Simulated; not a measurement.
**Worked example: the step energy**

An elementary step of C$_{2}$H$_{5}$ClO, closed shell (C₂H₅ClO (OCCCl) → C₂H₃Cl (C=CCl) + H₂O; O–C, C–H broken or loosened, O–H formed or tightened). “Start” and “end” are the PBE0-D4/def2-TZVP structures reached by relaxing down either side of its saddle point, with the molecules still in contact.

Basis: def2-TZVPP and def2-QZVPP; cores frozen in the correlated methods.

Energies in eV:

| quantity | end | start |
| --- | --- | --- |
| Hartree–Fock, triple zeta (X = 3) | -16682.17935 | -16682.77054 |
| Hartree–Fock, quadruple zeta (X = 4) | -16682.73076 | -16683.31815 |
| MP2 correlation, X = 3 | -21.23892 | -21.19614 |
| MP2 correlation, X = 4 | -22.92791 | -22.87892 |
| CCSD(T) correlation, X = 3 | -23.17317 | -23.11843 |

(1) Work out the step energy at the basis limit: extrapolate Hartree–Fock as E(X) = E∞ + A exp(−7.88 √X) and the MP2 correlation as E(X) = E∞ + B X^−2.97 (the exponents that Neese and Valeev fitted for def2-TZVPP and QZVPP), then add CCSD(T) − MP2 in triple zeta.

No T1 diagnostic of these runs exceeds 0.017.

Results:

(1) Each step is linear, so take the differences first (end − start): Hartree–Fock 0.59119 (X = 3) and 0.58739 (X = 4); MP2 correlation -0.04278 and -0.04899; CCSD(T) correlation -0.05474.
Two points give E∞ = E(4) + w [E(4) − E(3)], with w = 1/(exp(7.88 (2 − √3)) − 1) = 0.1377 for Hartree–Fock and w = 1/((4/3)^2.97 − 1) = 0.7407 for the correlation.
Hartree–Fock: 0.58739 + 0.1377 × (-0.00380) = 0.5869 eV.
MP2 correlation: -0.04899 + 0.7407 × (-0.00621) = -0.0536 eV.
CCSD(T) − MP2: -0.05474 − (-0.04278) = -0.0120 eV.
Sum: 0.5869 + (-0.0536) + (-0.0120) = 0.5213 eV, or 12.02 kcal/mol. Plain CCSD(T) in triple zeta gives 0.5364 eV, so the larger basis shifts the result by -0.0151 eV.

For scale, one of the runs: CCSD(T)/def2-TZVPP, 205 basis functions, launched by `dft run in.yaml --threads 4 --pin off --events-out ev --progress --plain --max-ram 9574MiB`. Hardware: 4 CPU threads of an Intel Xeon 6975P-C, shared host. Wall time 16 s; peak host memory 2.9 GiB.
